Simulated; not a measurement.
Input file:

```yaml
crystal:
  periodic: [false, false, false]
  atoms:
    - {symbol: C, position_ang: [0.000000, 0.000000, 0.000000]}
    - {symbol: F, position_ang: [0.000000, 0.000000, 1.625000]}
basis:
  gaussian: {orbitals: 6-31G}
magnetization: {spin_polarized: false, initial_magnetization: 3}
hamiltonian: {xc: {name: PBE}}
correlation: {method: ccsdt_q_b, electrons: valence}
scf: {lower_state_search: light}
output: {forces: true}
```

```sh
$ dft run in.yaml --threads 1 --pin off --events-out ev --progress --plain --max-ram 2393MiB
```

The program prints:

```
343 factors; integrals over basis functions are off by at most 2.8e-8 eV
mean field evaluation 1: about -3740.0317 eV, gradient 5.7e0 eV
mean field evaluation 2: about -3740.0300 eV, gradient 5.8e0 eV
mean field evaluation 4: about -3740.2171 eV, gradient 6.4e0 eV
mean field evaluation 8: about -3740.3629 eV, gradient 3.2e0 eV
mean field evaluation 16: about -3733.9337 eV, gradient 3.8e1 eV
mean field evaluation 32: about -3740.3622 eV, gradient 7.5e-1 eV
mean field -3740.38698251 eV, -137.4566862818 hartree, gradient 3.9e-6 eV, S^2 3.750000; 3 other end points of the search recorded, 0 dependent functions left out
mean field evaluation 64: about -3727.4370 eV, gradient 7.1e-1 eV
2 core orbitals not correlated: weight in the atoms' cores, before any rotation towards them, 1.000 or more for the frozen orbitals, at most 0.000 for the correlated occupied ones
reference -3728.02769502 eV, -137.0024908442 hartree; 7, 4 occupied and 9, 12 virtual orbitals, 343 factors
second order -4.95018696 eV of doubles, -0.48622864 eV of singles
cycle   1  -4.82885851 eV  change    5.9e-1 eV  update   1.0e-1
cycle   2  -5.17359061 eV  change   -3.4e-1 eV  update   7.3e-2
cycle   3  -5.33961704 eV  change   -1.7e-1 eV  update   1.8e-2
cycle   4  -5.35889882 eV  change   -1.9e-2 eV  update   8.2e-3
cycle   5  -5.35601782 eV  change    2.9e-3 eV  update   4.3e-3
cycle   6  -5.35605716 eV  change   -3.9e-5 eV  update   2.0e-3
cycle   7  -5.35634362 eV  change   -2.9e-4 eV  update   1.0e-3
cycle   8  -5.35618887 eV  change    1.5e-4 eV  update   5.3e-4
cycle   9  -5.35612128 eV  change    6.8e-5 eV  update   3.0e-4
cycle  10  -5.35608186 eV  change    3.9e-5 eV  update   1.1e-4
cycle  11  -5.35605926 eV  change    2.3e-5 eV  update   5.8e-5
cycle  12  -5.35604406 eV  change    1.5e-5 eV  update   3.5e-5
cycle  13  -5.35607292 eV  change   -2.9e-5 eV  update   2.1e-5
cycle  14  -5.35607053 eV  change    2.4e-6 eV  update   1.3e-5
cycle  15  -5.35608022 eV  change   -9.7e-6 eV  update   7.8e-6
cycle  16  -5.35608094 eV  change   -7.1e-7 eV  update   4.8e-6
cycle  17  -5.35608177 eV  change   -8.3e-7 eV  update   2.5e-6
cycle  18  -5.35608270 eV  change   -9.4e-7 eV  update   1.0e-6
perturbative correction -0.02484841 eV, -0.0009131623 hartree
the calculation of the forces begins
Total energy: -3733.40862614 eV, -137.2002364153 hartree
Atom 0 at     0.000000     0.000000     0.000000 Å, force     0.000000    -0.000000     3.266242 eV/Å
Atom 1 at     0.000000     0.000000     1.625000 Å, force    -0.000000     0.000000    -3.266242 eV/Å
Dipole moment:     0.000000     0.000000    -0.330321 e Å
```

Forces (eV/Å):
```
C    0.000  0.000  3.266
F    0.000  0.000 -3.266
```

Ran on 1 thread of Arm Neoverse V2, shared host: 11 s wall, 0.21 GiB peak host memory.
